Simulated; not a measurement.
Relaxed-ion elastic tensor of LuBrO in space group P4/nmm (No. 129; Lu on 2c, Br on 2c, O on 2b) in GPa (Voigt order), PBE+D3(BJ) in a plane-wave PAW code; density 7.68 g/cm³, 19.51 Å³ per atom.

```
 149  39.9  16.0   0.0   0.0   0.0
39.9   149  16.0   0.0   0.0   0.0
16.0  16.0  28.0   0.0   0.0   0.0
 0.0   0.0   0.0  14.5   0.0   0.0
 0.0   0.0   0.0   0.0  14.5   0.0
 0.0   0.0   0.0   0.0   0.0  52.1
```

**Question.** Is the crystal mechanically stable?

**Answer.** Yes: the smallest eigenvalue of C is 14.5 GPa.

**Question.** Work out the Voigt, Reuss and Hill averages.

**Answer.** K_V = 52.3, K_R = 26.4, K_H = 39.3; G_V = 33.2, G_R = 20.8, G_H = 27.0 GPa.

**Question.** Give Young's modulus, Poisson's ratio, Pugh's ratio and the universal anisotropy index.

**Answer.** E = 9KG/(3K + G) = 65.9 GPa; ν = 0.22; K/G = 1.46 (brittle by the Pugh limit of 1.75); A_U = 5G_V/G_R + K_V/K_R − 6 = 3.98.

**Question.** Estimate the sound speeds and the Debye temperature.

**Answer.** v_l = √((K + 4G/3)/ρ) = 3130 m/s, v_t = √(G/ρ) = 1870 m/s, mean 2070 m/s; Θ = (h/k)(3n/4πV)^(1/3) v_m = 229 K.

**Question.** How much does each axis shrink under pressure?

**Answer.** Linear compressibilities β_i = Σ_j S_ij (j = 1 to 3): x 2.5, y 2.5, z 33 per TPa.

A phase with this formula and space group has been measured at room temperature (as given in COD 2214421: Acta Crystallographica Section E 63, i156 (2007)). The cell was relaxed with PBE+D3(BJ) under the symmetry of its start; of distortions, only those at the zone centre were tested. Spin–orbit coupling is left out wherever it is not named.

Potentials: the later of the program's two PAW sets.
